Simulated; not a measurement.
C₃H₈FN, SMILES `CN(C)CF`. Total charge 0; spin multiplicity 1.

```xyz
13

C    -0.938    0.037    1.034
N    -0.294   -0.063   -0.257
C     0.570   -1.217   -0.378
C     0.233    1.129   -0.754
F     1.334    1.616   -0.011
H    -1.614    0.894    1.040
H    -1.528   -0.864    1.217
H    -0.224    0.155    1.861
H     0.980   -1.264   -1.389
H    -0.011   -2.126   -0.204
H     1.407   -1.203    0.333
H     0.604    0.986   -1.772
H    -0.519    1.921   -0.720
```

Q: List the harmonic frequencies (cm⁻¹, unscaled) at PBE0-D4/def2-TZVP. (An estimate is asked.)

A: Computed: 148, 180, 218, 245, 392, 447, 581, 870, 920, 1053, 1079, 1113, 1117, 1181, 1242, 1368, 1371, 1401, 1436, 1459, 1470, 1484, 1500, 1505, 1522, 2999, 3003, 3069, 3086, 3086, 3126, 3130, 3132.

Q: Is this a minimum?

A: Yes, all 33 modes are real.

Q: Give the ideal-gas thermochemistry at 298.15 K and 1 bar (rigid rotor, harmonic oscillator; point group Cs, symmetry number 1).

A: Zero-point energy 298.7 kJ/mol; H(298) − E = 317.3 kJ/mol; entropy 319.8 J/(mol·K), of which translation 163.0, rotation 107.3, vibration 49.5; G(298) − E = 222.0 kJ/mol.

Wall-clock times of runs on this molecule (13 atoms): PBE0-D4/def2-TZVP relaxation, 17 s; PBE0-D4/def2-TZVP vibrational analysis, 2.2 min. They ran on 4 threads of Arm Neoverse V2. The hosts were shared, and the program was a development build.
